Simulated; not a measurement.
Input for the program: FCI/6-31G on HCl, a point of a bond scan (R = 3.461 Å).

Input:
```yaml
crystal:
  periodic: [false, false, false]
  atoms:
    - {symbol: Cl, position_ang: [-0.00000000, -0.00000000, -0.07122300]}
    - {symbol: H, position_ang: [0.00000000, 0.00000000, 3.39021491]}
basis:
  gaussian:
    orbitals: 6-31G
magnetization: {spin_polarized: false}
correlation: {method: fci, electrons: outside_noble_gas}
```

Program output:

```
WARN dft: RAYON_NUM_THREADS=1 ignored (pool sized by the plan → 1); use --threads N
Functional definition: HF
integrals: 0.00 GiB planned
265 factors; integrals over basis functions are off by at most 2.6e-8 eV
mean field: 0.04 GiB planned
mean field evaluation 1: about -12507.6014 eV, gradient 1.8e1 eV
mean field evaluation 2: about -12507.6014 eV, gradient 1.8e1 eV
mean field evaluation 4: about -12508.7600 eV, gradient 9.4e0 eV
mean field evaluation 8: about -12511.2095 eV, gradient 4.3e-1 eV
mean field evaluation 16: about -12509.8143 eV, gradient 1.3e0 eV
mean field evaluation 32: about -12511.2090 eV, gradient 5.9e-1 eV
mean field -12511.20928567 eV, -459.7784608463 hartree, gradient 1.7e-6 eV, S^2 0.000000; 5 other end points of the search recorded, 0 dependent functions left out; unrestricted orbitals would lower it
determinant -12511.20928567 eV, -459.7784608463 hartree, with singles and doubles -12515.47277409 eV, -459.9351411557 hartree
determinant -12509.83101167 eV, -459.7278102109 hartree, with singles and doubles -12514.66722806 eV, -459.9055378850 hartree
unrestricted determinant -12515.64413270 eV, -459.9414384683 hartree, S^2 0.9965
5 core orbitals not correlated
reference -12511.20928567 eV, -459.7784608463 hartree; 4, 4 occupied and 6, 6 virtual orbitals, 265 factors
configuration interaction: 0.03 GiB planned
state -12516.50575881 eV, -459.9731026438 hartree
Total energy: -12516.50575881 eV, -459.9731026438 hartree
```

The calculation finished and met its thresholds.

Cost: around 1.2 core-seconds (rough).
